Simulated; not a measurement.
Born–Oppenheimer molecular dynamics of C3H9NO (14 atoms, charge 0, multiplicity 1). It starts from a relaxed structure.

Level of theory: UKS BLYP/6-31G.

| Item | Value |
| --- | --- |
| ensemble | NVE (velocity Verlet) |
| time step | 0.25 fs |
| steps asked | 246 |
| starting velocities drawn for | 300 K |
| masses | H 10 u |
| seed | 632150 |

Frames 1.25 fs apart, positions in Å, forces in eV/Å.

Velocities at 15 fs (Å/ps):

```
C -0.81 -4.08 2.24
C -0.42 1.54 -4.07
O -1.71 -2.17 1.17
C 2.32 -2.55 3.62
N -0.97 0.65 -2.64
H 2.68 2.53 3.08
H 5.08 1.68 0.34
H 3.94 3.35 -1.23
H -3.86 -1.19 1.16
H -1.40 -1.97 -0.67
H 1.42 1.17 -0.43
H -0.65 3.54 -2.92
H -1.57 0.34 1.97
H -2.86 -0.79 -1.62
```

```xyz
14
Properties=species:S:1:pos:R:3:forces:R:3 time_fs=15 energy_less_start_eV=0.335 T=84
C -1.853 -0.073 -1.256 0.62 1.21 -0.65
C -0.500 -0.604 -0.815 -0.41 -0.55 0.82
O -0.077 0.297 0.265 0.17 -0.14 0.45
C 1.246 -0.046 0.836 1.60 0.21 -1.32
N 1.730 0.863 1.807 -1.74 -0.95 2.70
H -2.186 -0.730 -2.062 -0.61 0.01 -0.31
H -1.688 0.993 -1.657 -0.48 -1.22 0.42
H -2.550 -0.048 -0.414 -0.26 0.00 0.00
H 0.187 -0.570 -1.677 0.38 -0.22 0.08
H -0.607 -1.671 -0.414 0.32 0.81 -0.47
H 1.332 -1.048 1.248 -0.62 -0.70 0.11
H 2.003 0.030 0.026 -0.23 -0.36 -0.39
H 1.127 0.808 2.696 1.17 0.56 -1.27
H 1.847 1.787 1.457 0.09 1.35 -0.17
14
Properties=species:S:1:pos:R:3:forces:R:3 time_fs=16.25 energy_less_start_eV=0.365 T=65
C -1.854 -0.077 -1.254 0.81 1.56 -0.77
C -0.501 -0.603 -0.819 -0.47 -0.75 1.17
O -0.079 0.295 0.266 0.22 -0.16 0.43
C 1.250 -0.049 0.840 1.49 0.39 -1.59
N 1.728 0.864 1.805 -1.72 -0.92 2.85
H -2.183 -0.727 -2.058 -0.70 -0.12 -0.46
H -1.683 0.995 -1.656 -0.53 -1.33 0.46
H -2.545 -0.044 -0.415 -0.39 -0.03 0.15
H 0.183 -0.571 -1.675 0.51 -0.19 -0.09
H -0.608 -1.673 -0.415 0.34 0.88 -0.51
H 1.333 -1.047 1.248 -0.58 -0.85 0.17
H 2.002 0.034 0.022 -0.26 -0.39 -0.30
H 1.126 0.809 2.698 1.20 0.56 -1.33
H 1.843 1.787 1.455 0.09 1.35 -0.19
14
Properties=species:S:1:pos:R:3:forces:R:3 time_fs=17.5 energy_less_start_eV=0.361 T=67
C -1.853 -0.080 -1.253 0.91 1.77 -0.83
C -0.503 -0.602 -0.823 -0.47 -0.86 1.42
O -0.081 0.292 0.269 0.28 -0.17 0.41
C 1.256 -0.051 0.841 1.29 0.50 -1.68
N 1.724 0.863 1.807 -1.57 -0.68 2.70
H -2.182 -0.724 -2.055 -0.77 -0.22 -0.57
H -1.677 0.994 -1.655 -0.56 -1.36 0.46
H -2.541 -0.040 -0.416 -0.48 -0.05 0.26
H 0.179 -0.573 -1.674 0.61 -0.17 -0.21
H -0.609 -1.674 -0.417 0.34 0.89 -0.53
H 1.334 -1.047 1.248 -0.54 -0.94 0.20
H 2.001 0.037 0.018 -0.24 -0.41 -0.25
H 1.127 0.811 2.697 1.12 0.53 -1.25
H 1.840 1.789 1.453 0.07 1.16 -0.11
14
Properties=species:S:1:pos:R:3:forces:R:3 time_fs=18.75 energy_less_start_eV=0.322 T=92
C -1.852 -0.080 -1.252 0.91 1.82 -0.82
C -0.505 -0.602 -0.824 -0.40 -0.87 1.53
O -0.083 0.289 0.271 0.35 -0.19 0.38
C 1.263 -0.053 0.841 1.02 0.53 -1.59
N 1.718 0.862 1.811 -1.28 -0.30 2.25
H -2.181 -0.721 -2.053 -0.81 -0.27 -0.64
H -1.673 0.991 -1.653 -0.56 -1.29 0.42
H -2.538 -0.036 -0.417 -0.53 -0.05 0.32
H 0.176 -0.575 -1.673 0.66 -0.15 -0.28
H -0.610 -1.673 -0.420 0.32 0.84 -0.52
H 1.333 -1.049 1.248 -0.49 -0.95 0.18
H 1.999 0.040 0.013 -0.17 -0.41 -0.23
H 1.129 0.813 2.695 0.94 0.47 -1.04
H 1.837 1.793 1.450 0.03 0.83 0.03
14
Properties=species:S:1:pos:R:3:forces:R:3 time_fs=20 energy_less_start_eV=0.262 T=131
C -1.849 -0.078 -1.253 0.80 1.69 -0.74
C -0.507 -0.604 -0.823 -0.28 -0.80 1.50
O -0.084 0.285 0.274 0.42 -0.20 0.35
C 1.272 -0.054 0.838 0.70 0.47 -1.32
N 1.711 0.860 1.817 -0.86 0.16 1.53
H -2.182 -0.719 -2.052 -0.81 -0.27 -0.65
H -1.669 0.986 -1.650 -0.54 -1.14 0.35
H -2.535 -0.032 -0.418 -0.53 -0.06 0.31
H 0.174 -0.578 -1.672 0.66 -0.14 -0.27
H -0.610 -1.671 -0.424 0.29 0.74 -0.47
H 1.332 -1.052 1.248 -0.43 -0.88 0.12
H 1.997 0.043 0.008 -0.06 -0.38 -0.25
H 1.133 0.817 2.691 0.65 0.39 -0.69
H 1.833 1.798 1.448 -0.02 0.41 0.23
14
Properties=species:S:1:pos:R:3:forces:R:3 time_fs=21.25 energy_less_start_eV=0.201 T=171
C -1.845 -0.073 -1.254 0.59 1.39 -0.61
C -0.510 -0.607 -0.821 -0.09 -0.63 1.33
O -0.085 0.282 0.277 0.48 -0.21 0.31
C 1.282 -0.055 0.834 0.33 0.35 -0.89
N 1.703 0.858 1.825 -0.33 0.60 0.59
H -2.183 -0.717 -2.052 -0.78 -0.23 -0.61
H -1.667 0.979 -1.647 -0.48 -0.88 0.25
H -2.533 -0.028 -0.418 -0.49 -0.05 0.25
H 0.173 -0.580 -1.672 0.62 -0.13 -0.20
H -0.609 -1.668 -0.428 0.24 0.57 -0.38
H 1.331 -1.057 1.249 -0.36 -0.73 0.02
H 1.995 0.044 0.003 0.08 -0.34 -0.30
H 1.138 0.820 2.686 0.26 0.30 -0.19
H 1.830 1.804 1.446 -0.07 0.00 0.44
14
Properties=species:S:1:pos:R:3:forces:R:3 time_fs=22.5 energy_less_start_eV=0.162 T=195
C -1.841 -0.067 -1.257 0.30 0.92 -0.41
C -0.513 -0.610 -0.816 0.13 -0.37 1.04
O -0.085 0.278 0.280 0.54 -0.22 0.28
C 1.292 -0.055 0.829 -0.07 0.19 -0.36
N 1.695 0.857 1.834 0.27 0.98 -0.51
H -2.186 -0.716 -2.053 -0.72 -0.14 -0.52
H -1.665 0.972 -1.643 -0.40 -0.53 0.11
H -2.532 -0.024 -0.417 -0.42 -0.04 0.15
H 0.173 -0.583 -1.672 0.54 -0.13 -0.09
H -0.609 -1.664 -0.433 0.17 0.34 -0.27
H 1.328 -1.062 1.249 -0.28 -0.53 -0.11
H 1.993 0.046 -0.003 0.25 -0.29 -0.37
H 1.143 0.824 2.681 -0.20 0.20 0.42
H 1.827 1.809 1.444 -0.12 -0.37 0.63
14
Properties=species:S:1:pos:R:3:forces:R:3 time_fs=23.75 energy_less_start_eV=0.159 T=198
C -1.836 -0.060 -1.260 -0.03 0.30 -0.17
C -0.515 -0.614 -0.811 0.35 -0.04 0.67
O -0.085 0.274 0.284 0.59 -0.22 0.25
C 1.301 -0.055 0.824 -0.46 0.01 0.21
N 1.687 0.858 1.842 0.88 1.23 -1.62
H -2.190 -0.714 -2.054 -0.63 -0.03 -0.40
H -1.663 0.963 -1.639 -0.29 -0.08 -0.06
H -2.532 -0.020 -0.417 -0.33 -0.02 0.02
H 0.174 -0.586 -1.673 0.44 -0.14 0.06
H -0.607 -1.659 -0.438 0.10 0.07 -0.14
H 1.325 -1.069 1.250 -0.19 -0.30 -0.23
H 1.991 0.046 -0.010 0.41 -0.23 -0.45
H 1.148 0.829 2.676 -0.69 0.10 1.07
H 1.823 1.814 1.443 -0.16 -0.65 0.79
14
Properties=species:S:1:pos:R:3:forces:R:3 time_fs=25 energy_less_start_eV=0.187 T=180
C -1.831 -0.053 -1.263 -0.37 -0.42 0.10
C -0.518 -0.617 -0.805 0.55 0.33 0.25
O -0.084 0.270 0.288 0.62 -0.23 0.22
C 1.311 -0.055 0.818 -0.80 -0.15 0.72
N 1.680 0.859 1.849 1.40 1.35 -2.56
H -2.195 -0.713 -2.057 -0.53 0.10 -0.27
H -1.663 0.954 -1.635 -0.17 0.43 -0.26
H -2.532 -0.017 -0.416 -0.23 0.00 -0.11
H 0.176 -0.589 -1.673 0.33 -0.14 0.22
H -0.606 -1.654 -0.443 0.03 -0.24 0.01
H 1.323 -1.076 1.250 -0.10 -0.07 -0.35
H 1.990 0.047 -0.017 0.54 -0.18 -0.50
H 1.152 0.834 2.673 -1.10 0.02 1.64
H 1.820 1.819 1.444 -0.18 -0.81 0.89
14
Properties=species:S:1:pos:R:3:forces:R:3 time_fs=26.25 energy_less_start_eV=0.226 T=154
C -1.827 -0.046 -1.266 -0.68 -1.15 0.38
C -0.519 -0.621 -0.798 0.72 0.70 -0.17
O -0.083 0.266 0.292 0.63 -0.22 0.19
C 1.319 -0.055 0.814 -1.06 -0.28 1.11
N 1.675 0.862 1.853 1.73 1.33 -3.14
H -2.201 -0.712 -2.059 -0.42 0.22 -0.13
H -1.662 0.946 -1.632 -0.04 0.97 -0.46
H -2.532 -0.013 -0.416 -0.14 0.02 -0.23
H 0.178 -0.593 -1.673 0.23 -0.13 0.37
H -0.605 -1.650 -0.449 -0.04 -0.56 0.16
H 1.319 -1.083 1.249 -0.01 0.14 -0.45
H 1.990 0.047 -0.025 0.62 -0.15 -0.51
H 1.154 0.838 2.673 -1.35 -0.05 1.97
H 1.815 1.821 1.446 -0.19 -0.84 0.91
14
Properties=species:S:1:pos:R:3:forces:R:3 time_fs=27.5 energy_less_start_eV=0.253 T=137
C -1.824 -0.040 -1.268 -0.93 -1.78 0.62
C -0.520 -0.623 -0.792 0.83 1.01 -0.54
O -0.081 0.262 0.296 0.61 -0.21 0.17
C 1.326 -0.056 0.811 -1.22 -0.37 1.31
N 1.671 0.866 1.853 1.79 1.16 -3.22
H -2.208 -0.710 -2.062 -0.31 0.32 -0.01
H -1.661 0.939 -1.629 0.07 1.44 -0.64
H -2.533 -0.009 -0.415 -0.06 0.04 -0.33
H 0.180 -0.597 -1.672 0.15 -0.12 0.49
H -0.604 -1.647 -0.454 -0.10 -0.85 0.29
H 1.316 -1.089 1.248 0.08 0.33 -0.51
H 1.991 0.047 -0.034 0.63 -0.14 -0.45
H 1.154 0.843 2.675 -1.37 -0.10 1.97
H 1.811 1.823 1.449 -0.17 -0.75 0.84
14
Properties=species:S:1:pos:R:3:forces:R:3 time_fs=28.75 energy_less_start_eV=0.252 T=137
C -1.821 -0.037 -1.270 -1.09 -2.20 0.78
C -0.520 -0.625 -0.786 0.88 1.21 -0.83
O -0.079 0.257 0.301 0.56 -0.18 0.14
C 1.331 -0.057 0.809 -1.25 -0.40 1.31
N 1.669 0.872 1.850 1.58 0.84 -2.77
H -2.215 -0.708 -2.065 -0.21 0.39 0.09
H -1.661 0.935 -1.628 0.14 1.77 -0.76
H -2.533 -0.005 -0.416 -0.01 0.05 -0.38
H 0.183 -0.600 -1.670 0.10 -0.10 0.57
H -0.603 -1.645 -0.459 -0.15 -1.06 0.40
H 1.313 -1.096 1.246 0.17 0.47 -0.53
H 1.993 0.047 -0.043 0.57 -0.15 -0.32
H 1.152 0.848 2.680 -1.15 -0.13 1.61
H 1.807 1.824 1.454 -0.12 -0.52 0.69
```

Of the whole run (62 fs, mean temperature of the second half 160 K): The conserved energy stayed within 0.018 meV per atom of its start (net change 0.0092 meV per atom), so the integration is sound. Over the second half the temperature averaged 0.53 of the 300 K drawn at the start: a run that starts near a minimum puts about half its kinetic energy into the potential. A run of 0.061 ps of so small a system gives no equilibrium averages. Limits of this set-up: no polarisation functions.

Time of the run: 15 min on 2 threads of Arm Neoverse N1, with other jobs on the host, peak memory 0.15 GiB.
